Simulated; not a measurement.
# H2O+ (doublet): energies up the ladder, part 2 of 2

Aim: energies up the ladder, for H2O+ (doublet), with the cost of each level. Charge +1. Spin multiplicity 2.

Gaussian bases. The steps go on from the part before.

### 9 Single point, B2PLYP/def2-TZVPP

Contents of input.yaml:

```yaml
crystal:
  periodic: [false, false, false]
  atoms:
    - { symbol: O, position_ang: [0.00192722, 0.06921083, -0.00055448] }
    - { symbol: H, position_ang: [-0.83188321, -0.48529763, -0.00141477] }
    - { symbol: H, position_ang: [0.803716, -0.53058321, 0.00952925] }
magnetization:
  spin_polarized: true
  initial_magnetization: 1
total_charge: 1
basis:
  gaussian: { orbitals: def2-TZVPP }
hamiltonian:
  xc: { name: B2PLYP }
```

The run is started by

```bash
> dft run input.yaml --threads 1 --pin off --max-ram 2560MiB --backend cpu --events-out ev --progress --plain --runs-dir out
```

What it wrote:

```text
Warning: RAYON_NUM_THREADS=1 ignored (pool sized by the plan → 1); use --threads N
Engine: dft, x86_64-unknown-linux-gnu
Functional definition: B2PLYP
  parameter a = 0.53
  parameter c = 0.27
  exchange = (1 - a)*b88_x + a*exact_x
  correlation = (1 - c)*lyp_c + c*(mp2_os + mp2_ss)
361 factors; integrals over basis functions are off by at most 7.5e-4 eV
mean field evaluation 1: about -2060.3116 eV, gradient 4.0e1 eV
mean field evaluation 2: about -2060.3118 eV, gradient 4.0e1 eV
mean field evaluation 4: about -2065.0784 eV, gradient 1.0e0 eV
mean field evaluation 8: about -2065.0834 eV, gradient 1.5e-2 eV
mean field evaluation 16: about -2065.0834 eV, gradient 1.2e-6 eV
mean field -2065.08336001 eV, -75.8904137166 hartree, gradient 1.2e-6 eV, S^2 0.754279; 0 other end points of the search recorded, 0 dependent functions left out
1 core orbitals not correlated: weight in the atoms' cores, before any rotation towards them, 1.000 or more for the frozen orbitals, at most 0.000 for the correlated occupied ones
reference -2065.08342233 eV, -75.8904160067 hartree; 4, 3 occupied and 54, 55 virtual orbitals, 361 factors
second order -6.31130460 eV of doubles, -0.00000000 eV of singles
Total energy: -2066.78747457 eV, -75.9530387715 hartree
```

Run time: 0.59 s. Hardware: 1 thread of Intel Xeon 6975P-C (Granite Rapids), shared host; peak memory 0.1 GiB.

### 10 Single point, LDA/def2-TZVPP

Edit input.yaml of step 9 so:

```diff
@@ -13,2 +13,2 @@
 hamiltonian:
-  xc: { name: B2PLYP }
+  xc: lda
```

The run is started by

```bash
> dft run input.yaml --threads 1 --pin off --max-ram 2560MiB --backend cpu --events-out ev --progress --plain --runs-dir out
```

What it wrote:

```text
Warning: RAYON_NUM_THREADS=1 ignored (pool sized by the plan → 1); use --threads N
[... 1 set-up line as earlier in the session ...]
Functional definition: SPW92
  exchange = slater_x
  correlation = pw_c
269 factors; their error is unknown
mean field evaluation 1: about -2042.6330 eV, gradient 5.7e1 eV
mean field evaluation 2: about -2030.1171 eV, gradient 7.8e1 eV
mean field evaluation 4: about -2052.4676 eV, gradient 5.2e-1 eV
mean field evaluation 8: about -2052.4650 eV, gradient 1.8e-3 eV
mean field -2052.46503182 eV, -75.4266987086 hartree, gradient 3.0e-5 eV, S^2 0.752152; 0 other end points of the search recorded, 0 dependent functions left out
reference -2052.46504459 eV, -75.4266991778 hartree; 5, 4 occupied and 54, 55 virtual orbitals, 269 factors
Total energy: -2052.46504459 eV, -75.4266991778 hartree
```

Wall time 0.21 s (1 thread of Intel Xeon 6975P-C (Granite Rapids), shared host); peak memory 0.092 GiB.

### 11 Single point, PBE0-D4/def2-SVP

Edit input.yaml of step 10 so:

```diff
@@ -11,4 +11,5 @@
 basis:
-  gaussian: { orbitals: def2-TZVPP }
+  gaussian: { orbitals: def2-SVP }
 hamiltonian:
-  xc: lda
+  xc: pbe0
+  dispersion: d4
```

The run is started by

```bash
> dft run input.yaml --threads 1 --pin off --max-ram 2560MiB --backend cpu --events-out ev --progress --plain --runs-dir out
```

What it wrote:

```text
Warning: RAYON_NUM_THREADS=1 ignored (pool sized by the plan → 1); use --threads N
[... 7 set-up lines as earlier in the session ...]
232 factors; integrals over basis functions are off by at most 1.3e-3 eV
mean field evaluation 1: about -2057.4964 eV, gradient 4.0e1 eV
mean field evaluation 2: about -2057.0140 eV, gradient 4.2e1 eV
mean field evaluation 4: about -2063.4152 eV, gradient 1.1e-1 eV
mean field evaluation 8: about -2063.4139 eV, gradient 5.5e-4 eV
mean field -2063.41392943 eV, -75.8290632745 hartree, gradient 9.6e-6 eV, S^2 0.752797; 0 other end points of the search recorded, 0 dependent functions left out
reference -2063.41393965 eV, -75.8290636500 hartree; 5, 4 occupied and 19, 20 virtual orbitals, 232 factors
Total energy: -2063.41609788 eV, -75.8291429635 hartree
```

It took 0.19 s on 1 thread of Intel Xeon 6975P-C (Granite Rapids), shared host; peak memory 0.093 GiB.

### 12 Single point, PBE-D4/def2-SVP

Edit input.yaml of step 11 so:

```diff
@@ -13,3 +13,3 @@
 hamiltonian:
-  xc: pbe0
+  xc: pbe
   dispersion: d4
```

The run is started by

```bash
> dft run input.yaml --threads 1 --pin off --max-ram 2560MiB --backend cpu --events-out ev --progress --plain --runs-dir out
```

What it wrote:

```text
Warning: RAYON_NUM_THREADS=1 ignored (pool sized by the plan → 1); use --threads N
[... 6 set-up lines as earlier in the session ...]
259 factors; their error is unknown
mean field evaluation 1: about -2054.7943 eV, gradient 4.8e1 eV
mean field evaluation 2: about -2046.5236 eV, gradient 6.6e1 eV
mean field evaluation 4: about -2063.2626 eV, gradient 2.4e-1 eV
mean field evaluation 8: about -2063.2556 eV, gradient 1.3e-3 eV
mean field -2063.25558279 eV, -75.8232441426 hartree, gradient 5.8e-6 eV, S^2 0.752161; 0 other end points of the search recorded, 0 dependent functions left out
reference -2063.25559710 eV, -75.8232446687 hartree; 5, 4 occupied and 19, 20 virtual orbitals, 259 factors
Total energy: -2063.25829306 eV, -75.8233437431 hartree
```

Wall time 0.19 s (1 thread of Intel Xeon 6975P-C (Granite Rapids), shared host); peak memory 0.09 GiB.

### 13 Single point, CCSD(T)/def2-TZVPP

Edit input.yaml of step 12 so:

```diff
@@ -11,5 +11,6 @@
 basis:
-  gaussian: { orbitals: def2-SVP }
-hamiltonian:
-  xc: pbe
-  dispersion: d4
+  gaussian: { orbitals: def2-TZVPP }
+correlation:
+  method: ccsd_t
+scf:
+  omitted_lower_state_checks: [cluster_reference]
```

The run is started by

```bash
> dft run input.yaml --threads 1 --pin off --max-ram 2560MiB --backend cpu --events-out ev --progress --plain --runs-dir out
```

What it wrote:

```text
Warning: RAYON_NUM_THREADS=1 ignored (pool sized by the plan → 1); use --threads N
[... 1 set-up line as earlier in the session ...]
Functional definition: HF
  exchange = exact_x
  correlation = 0
these checks for a lower state are left out or cut short: cluster_reference
361 factors; integrals over basis functions are off by at most 7.5e-4 eV
mean field evaluation 1: about -2056.4314 eV, gradient 2.8e1 eV
mean field evaluation 2: about -2056.4317 eV, gradient 2.8e1 eV
mean field evaluation 4: about -2058.8427 eV, gradient 1.3e0 eV
mean field evaluation 8: about -2058.8539 eV, gradient 1.3e-3 eV
mean field -2058.85390886 eV, -75.6614856091 hartree, gradient 2.2e-6 eV, S^2 0.757828; 0 other end points of the search recorded, 0 dependent functions left out
1 core orbitals not correlated: weight in the atoms' cores, before any rotation towards them, 1.000 or more for the frozen orbitals, at most 0.000 for the correlated occupied ones
reference -2058.85390886 eV, -75.6614856091 hartree; 4, 3 occupied and 54, 55 virtual orbitals, 361 factors
second order -5.35642342 eV of doubles, -0.00000000 eV of singles
cycle   1  -5.65275325 eV  change   -3.0e-1 eV  update   3.3e-2
cycle   2  -5.77395321 eV  change   -1.2e-1 eV  update   1.2e-2
cycle   3  -5.78899023 eV  change   -1.5e-2 eV  update   4.4e-3
cycle   4  -5.78873677 eV  change    2.5e-4 eV  update   1.8e-3
cycle   5  -5.78952683 eV  change   -7.9e-4 eV  update   6.8e-4
cycle   6  -5.78972665 eV  change   -2.0e-4 eV  update   2.1e-4
cycle   7  -5.78972864 eV  change   -2.0e-6 eV  update   6.9e-5
cycle   8  -5.78972554 eV  change    3.1e-6 eV  update   2.1e-5
cycle   9  -5.78972414 eV  change    1.4e-6 eV  update   6.9e-6
perturbative correction -0.12948046 eV, -0.0047583190 hartree
Total energy: -2064.77311345 eV, -75.8790123659 hartree
Checks for a lower state left out: cluster_reference
```

Run time: 1 s. Hardware: 1 thread of Intel Xeon 6975P-C (Granite Rapids), shared host; peak memory 0.17 GiB.

### 14 Single point, CCSD(T)/def2-QZVPP

Edit input.yaml of step 13 so:

```diff
@@ -11,3 +11,3 @@
 basis:
-  gaussian: { orbitals: def2-TZVPP }
+  gaussian: { orbitals: def2-QZVPP.json }
 correlation:
```

The run is started by

```bash
> dft run input.yaml --threads 1 --pin off --max-ram 2560MiB --backend cpu --events-out ev --progress --plain --runs-dir out
```

What it wrote:

```text
Warning: RAYON_NUM_THREADS=1 ignored (pool sized by the plan → 1); use --threads N
[... 4 set-up lines as earlier in the session ...]
these checks for a lower state are left out or cut short: cluster_reference
720 factors; integrals over basis functions are off by at most 1.9e-3 eV
mean field evaluation 1: about -2056.4406 eV, gradient 2.9e1 eV
mean field evaluation 2: about -2056.4407 eV, gradient 2.9e1 eV
mean field evaluation 4: about -2058.9357 eV, gradient 1.3e0 eV
mean field evaluation 8: about -2058.9474 eV, gradient 9.0e-4 eV
mean field -2058.94737500 eV, -75.6649204266 hartree, gradient 2.6e-6 eV, S^2 0.757978; 0 other end points of the search recorded, 0 dependent functions left out
1 core orbitals not correlated: weight in the atoms' cores, before any rotation towards them, 1.000 or more for the frozen orbitals, at most 0.000 for the correlated occupied ones
reference -2058.94737500 eV, -75.6649204266 hartree; 4, 3 occupied and 112, 113 virtual orbitals, 720 factors
second order -5.82116071 eV of doubles, -0.00000000 eV of singles
cycle   1  -6.06047932 eV  change   -2.4e-1 eV  update   3.2e-2
cycle   2  -6.18243267 eV  change   -1.2e-1 eV  update   1.1e-2
cycle   3  -6.19726982 eV  change   -1.5e-2 eV  update   4.5e-3
cycle   4  -6.19677141 eV  change    5.0e-4 eV  update   1.8e-3
cycle   5  -6.19761091 eV  change   -8.4e-4 eV  update   6.7e-4
cycle   6  -6.19779454 eV  change   -1.8e-4 eV  update   2.2e-4
cycle   7  -6.19781024 eV  change   -1.6e-5 eV  update   6.9e-5
cycle   8  -6.19781074 eV  change   -5.0e-7 eV  update   2.1e-5
cycle   9  -6.19780637 eV  change    4.4e-6 eV  update   7.3e-6
perturbative correction -0.15310563 eV, -0.0056265280 hartree
Total energy: -2065.29828700 eV, -75.8983121378 hartree
Checks for a lower state left out: cluster_reference
```

Run time: 6.3 s. Hardware: 1 thread of Intel Xeon 6975P-C (Granite Rapids), shared host; peak memory 0.74 GiB.

### 15 Extrapolation to the basis-set limit

CCSD(T)/CBS estimate, frozen core: CCSD(T) correlation extrapolated, from def2-TZVPP and def2-QZVPP: mean field -2058.9602 eV, total -2065.6309 eV. The exponents are 7.88 (mean field) and 2.97 (correlation).

### 16 The levels compared

```csv
level,O1–H2 (Å),O1–H3 (Å),rotational constants (MHz),highest frequency (cm⁻¹),CPU time
PBE0-D4/def2-TZVPP,1.0014,1.0014,"846850, 374590, 259710",3433,3.6 s
```

Constants are for the commonest isotopes at the equilibrium geometry; times are CPU times of the relaxations.

### 17 Total energies

```csv
level,energy (eV),CPU time
PBE-D4/def2-TZVPP,-2065.8458,1.4 s
r2SCAN-D4/def2-TZVPP,-2067.1845,1.6 s
B3LYP-D4/def2-TZVPP,-2068.1593,0.33 s
wB97M-V/def2-TZVPP,-2067.3535,0.97 s
B2PLYP/def2-TZVPP,-2066.7875,0.59 s
LDA/def2-TZVPP,-2052.4650,0.2 s
PBE0-D4/def2-SVP,-2063.4161,0.19 s
PBE-D4/def2-SVP,-2063.2583,0.18 s
CCSD(T)/def2-TZVPP,-2064.7731,1 s
CCSD(T)/def2-QZVPP,-2065.2983,6.3 s
CCSD(T)/CBS,-2065.6309,-
```

### 18 Summary of results

The summary covers parts 1 to 2.

| quantity | value |
| --- | --- |
| O1–H2 at PBE0-D4/def2-TZVPP | 1.001 Å |
| O1–H3 at PBE0-D4/def2-TZVPP | 1.001 Å |
| frequencies at PBE0-D4/def2-TZVPP | 1455 to 3433 cm⁻¹ |
| energy at CCSD(T)/CBS | -2065.631 eV |

What this shows: No mode is imaginary, so the geometry is a minimum. These totals serve in differences with atoms or fragments at the same level; alone they don't rank the methods.
